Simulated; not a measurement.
**How far each method lies from full CI for O$_{2}$, triplet**

Geometry: a point of a stretch scan, not a stationary point.

```json
{"atom": "O", "x (Å)": "0.0000", "y (Å)": "0.0000", "z (Å)": "0.0000"}
{"atom": "O", "x (Å)": "0.0000", "y (Å)": "0.0000", "z (Å)": "1.6780"}
```

Basis 6-31G. Correlated methods freeze the noble-gas cores, which leaves 12 electrons in 16 orbitals. R marks a restricted (for open shells ROHF) determinant, U an unrestricted one. Active spaces: pair = (4e, 4o) about the gap; valence = (12e, 8o) chosen from the atoms' valence shells.

Full CI is exact within this basis and frozen core; it isn't the basis-set limit. The frozen core follows each run's orbitals, which can shift R against U totals by a few meV.

BCCD(T) turns its orbitals far from the restricted determinant (T1 = 0.212 for the singles of that rotation), so its spin and state can't be checked, and it isn't compared.

* UHF ⟨S²⟩: 2.619
* T1 diagnostic (RCCSD): 0.1132
* largest doubles amplitude (RCCSD): 0.325

| level | E − E(full CI) (mEh) | share of correlation (%) | wall time |
| --- | --- | --- | --- |
| CASSCF (valence space) | 142.56 | 48.01 | – |
| NEVPT2 (valence space) | 33.68 | 87.72 | 0.42 s |
| NEVPT4(SD) (valence space) | 6.45 | 97.65 | 0.99 s |
| MRCISD (valence space) | 9.51 | 96.53 | – |
| MRCISD+Q (valence space) | 3.65 | 98.67 | 1.1 s |

The correlation energy at full CI, counted from the determinant under the R cluster runs, is -7.462 eV. That run took 7.9 min on 1 thread of Arm Neoverse V1, shared host over 8,014,464 determinants.

Run but not shown, since their state, orbitals or frozen core can't be matched to the reference's or they repeat it: RHF, UHF, RMP2, UMP2, CISD, RCCSD, UCCSD, RCCSD(T), UCCSD(T), BCCD(T), RCCSDT, UCCSDT, CISDTQ, RCCSDT(Q), UCCSDT(Q), RCCSDTQ, UCCSDTQ, CASSCF (pair space), NEVPT2 (pair space), MRCISD (pair space), MRCISD+Q (pair space).

Times hold each run's SCF and search for its determinant on a shared host, so for small cases they say little of a method's own cost; they ran on 1 thread of Arm Neoverse V1.

The full-CI state has the irrep B1g of D2h, in the program's axes (one component, if the state is degenerate).

Natural occupations of full CI about the gap: 1.869 1.869 1.813 1.105 1.105 0.189 0.017 0.017 0.011 0.009; effectively unpaired electrons, Σ n²(2−n)², 2.31.
